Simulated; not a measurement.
Reaction: CH2F2 (difluoromethane, SMILES FCF) → CH2F2+ (parent SMILES FCF, doublet) + e-
Each species at its own B3LYP-D3(BJ)/def2-TZVP minimum.

Total energies in hartree. UHF or UKS for unpaired electrons; spin-orbit terms are left out. Correlated methods leave the cores frozen. No relativity. The spin of CH2F2+ (parent SMILES FCF, doublet) was assumed, and the state is the lowest solution found for it.

```csv
species,HF/cc-pVTZ,CCSD(T)/cc-pVTZ,HF/cc-pVQZ,CCSD(T)/cc-pVQZ,CCSD(T)/cc-pVDZ,CCSDT(Q)/cc-pVDZ
1: CH2F2 (SMILES FCF),-237.99426,-238.69921,-238.01390,-238.77622,-238.45005,-238.45157
"2: CH2F2+ (parent SMILES C(F)F, doublet)",-237.54106,-238.23170,-237.55988,-238.30383,-237.99417,-237.99624
```

Task: Work out the adiabatic ionisation energy (0 K, harmonic B3LYP-D3(BJ) zero-point energies) in eV: take Hartree-Fock from cc-pVQZ, extrapolate the CCSD(T) correlation energy as X^-3 (X = 3, 4), and add CCSDT(Q) - CCSD(T) in cc-pVDZ. The further terms named in the bracket sum to -0.00618 hartree. 1 hartree = 27.211 eV.

Result: 
Species 1: correlation (64·(-0.76232) - 27·(-0.70495))/37 = -0.80418; step -0.00152; E1 = -238.01390 + (-0.80418) + (-0.00152) = -238.81960
Species 2: correlation (64·(-0.74395) - 27·(-0.69064))/37 = -0.78285; step -0.00207; E2 = -237.55988 + (-0.78285) + (-0.00207) = -238.34480
-1·E1 +1·E2 -0.00618 = 0.46862 hartree = 12.75 eV.
